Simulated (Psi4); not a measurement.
# UCCSD/def2-SVPD run of Si2H5 (SMILES [SiH2][SiH3])

What is the vertical ionisation energy of Si2H5 at UCCSD/def2-SVPD? The job is set up through a Python script.

Program for the calculation: Psi4 1.11.

1 further run of the same task is left out (set aside as unsound or not needed).

### Step 1. The molecule

The species is Si2H5 (7 atoms), meant as a doublet with charge 0. As SMILES, `[SiH2][SiH3]`. Geometry: relaxed at PBE0-D4/def2-TZVP.

Bond lengths: Si1–Si2 2.324 Å, Si1–H3 1.489 Å, Si1–H4 1.488 Å, Si2–H5 1.487 Å, Si2–H6 1.490 Å, Si2–H7 1.487 Å. Angles: Si1–Si2–H5 109.0°, Si1–Si2–H6 112.7°, Si1–Si2–H7 109.0°, Si2–Si1–H3 114.5°, Si2–Si1–H4 114.5°, H5–Si2–H6 108.5°, H5–Si2–H7 109.1°, H6–Si2–H7 108.5°, H3–Si1–H4 109.9°.

### Step 2. The energy at UCCSD/def2-SVPD

calc.py reads:

```python
import psi4

psi4.set_memory(1600000000)
psi4.set_num_threads(1)
psi4.set_output_file('run.log', False)

mol = psi4.geometry("""
0 2
Si
Si 1 2.32444
H 1 1.488519 2 114.52243
H 1 1.488478 3 109.94172 2 -130.59822
H 2 1.486639 1 108.96684 4 -56.24176
H 2 1.48994 5 108.53496 1 -123.05805
H 2 1.48669 5 109.0627 6 -118.06565
units angstrom
symmetry c1
""")

options = {'basis': 'def2-SVPD', 'reference': 'uhf', 'puream': True, 'e_convergence': 1e-09, 'd_convergence': 1e-08, 'scf_type': 'pk', 'num_frozen_docc': 10, 'maxiter': 200}
psi4.set_options(options)

energy_value = psi4.energy('ccsd', molecule=mol)
print(f'total energy {energy_value:.8f} hartree = {energy_value * 27.211386:.5f} eV')
for k, v in sorted(psi4.core.scalar_variables().items()):
    print(f'{k:45s} {v:18.10f}')
```

Run with:

```
$ python calc.py
```

run.log, cut to the lines that bear on the results:

```text
[...]
  Running in c1 symmetry.
[...]
  Nuclear repulsion =   82.797395507358075
[...]
  Multiplicity = 2
[...]
  Nalpha       = 17
  Nbeta        = 16
[...]
    Number of basis functions: 88
[...]
   @UHF iter   1:  -580.50621783660085   -6.54558e-01   1.71036e-03 ADIIS/DIIS
[...]
   @UHF iter  12:  -580.54829604730435   -1.54614e-11   7.99016e-09 DIIS
[...]
   @S^2 Observed:                7.583932516E-01
[...]
    Orbital Energies [Eh]
    ---------------------
    Alpha Occupied:
       1A    -68.761804     2A    -68.760902     3A     -6.134212
       4A     -6.130730     5A     -4.250822     6A     -4.241389
       7A     -4.241099     8A     -4.240890     9A     -4.240807
      10A     -4.240481    11A     -0.759471    12A     -0.672748
      13A     -0.503205    14A     -0.492981    15A     -0.474981
      16A     -0.425073    17A     -0.323119
    Alpha Virtual:
      18A      0.084984    19A      0.091346    20A      0.122594
      21A      0.133595    22A      0.134916    23A      0.138415
      24A      0.163653    25A      0.174142    26A      0.205797
[...]
  @UHF Final Energy:  -580.54829604730435
   => Energetics <=
    Nuclear Repulsion Energy =             82.7973955073580754
    One-Electron Energy =                -969.3429485893428819
    Two-Electron Energy =                 305.9972570346804446
    Total Energy =                       -580.5482960473043477
  UHF NO Occupations:
  HONO-2 :   15  A 1.9995649
  HONO-1 :   16  A 1.9967386
[...]
 Multipole Moments:
 ------------------------------------------------------------------------------------
     Multipole            Electronic (a.u.)      Nuclear  (a.u.)        Total (a.u.)
 ------------------------------------------------------------------------------------
 L = 1.  Multiply by 2.5417464519 to convert [e a0] to [Debye]
 Dipole X            :         -0.8508258            0.8712232            0.0203974
 Dipole Y            :         -0.4114255            0.4214307            0.0100053
 Dipole Z            :         -1.2387681            1.2619846            0.0232165
 Magnitude           :                                                    0.0324833
[...]
      * MP2 total energy                      = -580.748098157424806
[...]
      * CCSD total energy                     = -580.796370280145538
```

On the terminal:

```text
total energy -580.79637028 hartree = -15804.27422 eV
CC D1 DIAGNOSTIC                                    0.0000000000
CC D2 DIAGNOSTIC                                    0.0000000000
CC NEW D1 DIAGNOSTIC                                0.0000000000
CC T1 DIAGNOSTIC                                    0.0206246779
CCSD CORRELATION ENERGY                            -0.2480742328
CCSD DOUBLES ENERGY                                -0.2480742328
CCSD ITERATIONS                                    18.0000000000
CCSD OPPOSITE-SPIN CORRELATION ENERGY              -0.2151369986
CCSD SAME-SPIN CORRELATION ENERGY                  -0.0329372343
CCSD SINGLES ENERGY                                 0.0000000000
CCSD TOTAL ENERGY                                -580.7963702801
CURRENT CORRELATION ENERGY                         -0.2480742328
CURRENT ENERGY                                   -580.7963702801
CURRENT REFERENCE ENERGY                         -580.5482960473
DD SOLVATION ENERGY                                 0.0000000000
HF KINETIC ENERGY                                 580.2741281081
HF POTENTIAL ENERGY                             -1160.8224241554
HF TOTAL ENERGY                                  -580.5482960473
HF VIRIAL RATIO                                     2.0004724800
MP2 CORRELATION ENERGY                             -0.1998021101
MP2 DOUBLES ENERGY                                 -0.1998021101
MP2 OPPOSITE-SPIN CORRELATION ENERGY               -0.1704071584
MP2 SAME-SPIN CORRELATION ENERGY                   -0.0293949518
MP2 SINGLES ENERGY                                 -0.0000000000
MP2 TOTAL ENERGY                                 -580.7480981574
NUCLEAR REPULSION ENERGY                           82.7973955074
ONE-ELECTRON ENERGY                              -969.3429485893
PCM POLARIZATION ENERGY                             0.0000000000
PE ENERGY                                           0.0000000000
SCF ITERATION ENERGY                             -580.5482960473
SCF ITERATIONS                                     12.0000000000
SCF TOTAL ENERGY                                 -580.5482960473
TWO-ELECTRON ENERGY                               305.9972570347
```

Wall time 31 s (1 thread of Intel Xeon 6975P-C (Granite Rapids), shared host); peak memory 0.63 GiB.

### Step 3. The singlet cation

h5si2.py reads:

```python
import psi4

psi4.set_memory('1600 MB')
psi4.set_num_threads(1)
psi4.core.set_output_file('run.log', False)

geom = psi4.geometry("""
1 1
Si    -0.39608660    -2.57229520    -0.36112666
Si     0.67633298     1.68034447    -0.11716302
H     -0.00491329    -4.01358932     2.02257387
H     -2.97367303    -3.07004906    -1.37118528
H      0.39684249     2.83988042    -2.66073438
H     -0.93692621     3.10500900     1.69810790
H      3.35407490     1.90257626     0.70335606
units au
symmetry c1
no_reorient
no_com
""")

options = {'basis': 'def2-SVPD', 'reference': 'rhf', 'puream': True, 'e_convergence': 1e-09, 'd_convergence': 1e-08, 'scf_type': 'pk', 'num_frozen_docc': 10}
psi4.set_options(options)

e_tot = psi4.energy("ccsd")
print(f'ccsd energy: {e_tot:.10f} Eh')
for k, v in sorted(psi4.core.scalar_variables().items()):
    print(f'{k:45s} {v:18.10f}')
```

Run with:

```
$ python h5si2.py
```

run.log, cut to the lines that bear on the results:

```text
[...]
  Running in c1 symmetry.
[...]
  Nuclear repulsion =   82.797384058725640
[...]
  Multiplicity = 1
[...]
  Nalpha       = 16
  Nbeta        = 16
[...]
    Number of basis functions: 88
[...]
   @RHF iter   1:  -580.19593352320726   -3.44274e-01   2.35653e-03 DIIS/ADIIS
[...]
   @RHF iter  11:  -580.25852162332399   -2.61480e-12   2.50125e-09 DIIS
[...]
    Orbital Energies [Eh]
    ---------------------
    Doubly Occupied:
       1A    -69.064126     2A    -68.961046     3A     -6.431707
       4A     -6.331534     5A     -4.541710     6A     -4.538264
       7A     -4.538153     8A     -4.442396     9A     -4.441007
      10A     -4.440875    11A     -0.972579    12A     -0.878029
      13A     -0.736007    14A     -0.674171    15A     -0.663345
      16A     -0.647277
[...]
  @RHF Final Energy:  -580.25852162332399
   => Energetics <=
    Nuclear Repulsion Energy =             82.7973840587256404
    One-Electron Energy =                -961.5073601060034889
    Two-Electron Energy =                 298.4514544239539191
    Total Energy =                       -580.2585216233239862
[...]
 Multipole Moments:
 ------------------------------------------------------------------------------------
     Multipole            Electronic (a.u.)      Nuclear  (a.u.)        Total (a.u.)
 ------------------------------------------------------------------------------------
 L = 1.  Multiply by 2.5417464519 to convert [e a0] to [Debye]
 Dipole X            :         -3.7933634            3.7588542           -0.0345092
 Dipole Y            :         10.0060071          -11.7234829           -1.7174759
 Dipole Z            :          5.8643441           -6.3039373           -0.4395932
 Magnitude           :                                                    1.7731769
[...]
      * MP2 total energy                      = -580.447537590418619
[...]
      * CCSD total energy                     = -580.495529061429124
```

The script printed:

```text
ccsd energy: -580.4955290614 Eh
CC D1 DIAGNOSTIC                                    0.0379324245
CC D2 DIAGNOSTIC                                    0.1709501197
CC NEW D1 DIAGNOSTIC                                0.0379324245
CC T1 DIAGNOSTIC                                    0.0155810366
CCSD CORRELATION ENERGY                            -0.2370074381
CCSD DOUBLES ENERGY                                -0.2370074381
CCSD ITERATIONS                                    18.0000000000
CCSD OPPOSITE-SPIN CORRELATION ENERGY              -0.2112130446
CCSD SAME-SPIN CORRELATION ENERGY                  -0.0257943935
CCSD SINGLES ENERGY                                 0.0000000000
CCSD TOTAL ENERGY                                -580.4955290614
CURRENT CORRELATION ENERGY                         -0.2370074381
CURRENT ENERGY                                   -580.4955290614
CURRENT REFERENCE ENERGY                         -580.2585216233
DD SOLVATION ENERGY                                 0.0000000000
HF KINETIC ENERGY                                 579.9687416862
HF POTENTIAL ENERGY                             -1160.2272633095
HF TOTAL ENERGY                                  -580.2585216233
HF VIRIAL RATIO                                     2.0004996475
MP2 CORRELATION ENERGY                             -0.1890159671
MP2 DOUBLES ENERGY                                 -0.1890159671
MP2 OPPOSITE-SPIN CORRELATION ENERGY               -0.1659314099
MP2 SAME-SPIN CORRELATION ENERGY                   -0.0230845572
MP2 SINGLES ENERGY                                 -0.0000000000
MP2 TOTAL ENERGY                                 -580.4475375904
NUCLEAR REPULSION ENERGY                           82.7973840587
ONE-ELECTRON ENERGY                              -961.5073601060
PCM POLARIZATION ENERGY                             0.0000000000
PE ENERGY                                           0.0000000000
SCF ITERATION ENERGY                             -580.2585216233
SCF ITERATIONS                                     11.0000000000
SCF TOTAL ENERGY                                 -580.2585216233
TWO-ELECTRON ENERGY                               298.4514544240
```

Wall time 14 s (1 thread of Intel Xeon 6975P-C (Granite Rapids), shared host); peak memory 0.63 GiB.

### Step 4. Results

Level: UCCSD/def2-SVPD, 10 core orbitals frozen.

| quantity | value |
| --- | --- |
| doublet Si2H5: total energy | -580.79637 Eh |
| doublet Si2H5: HOMO energy (Hartree–Fock orbitals) (highest over α and β) | -8.79 eV |
| doublet Si2H5: LUMO energy (Hartree–Fock orbitals) (lowest over α and β) | 0.98 eV |
| doublet Si2H5: correlation energy (10 core orbitals frozen) | -248.1 mEh |
| doublet Si2H5: ⟨S²⟩ of the reference determinant | 0.758 |
| doublet Si2H5: T1 diagnostic | 0.021 |
| singlet cation: total energy | -580.49553 Eh |
| singlet cation: HOMO energy (Hartree–Fock orbitals) | -17.61 eV |
| singlet cation: LUMO energy (Hartree–Fock orbitals) | -6.98 eV |
| singlet cation: HOMO–LUMO gap (Hartree–Fock orbitals) | 10.63 eV |
| singlet cation: correlation energy (10 core orbitals frozen) | -237.0 mEh |
| singlet cation: T1 diagnostic | 0.016 |
| vertical ionisation energy (to the singlet cation) | 8.186 eV |

In words: The vertical ionisation energy comes to 8.19 eV (189 kcal/mol). 
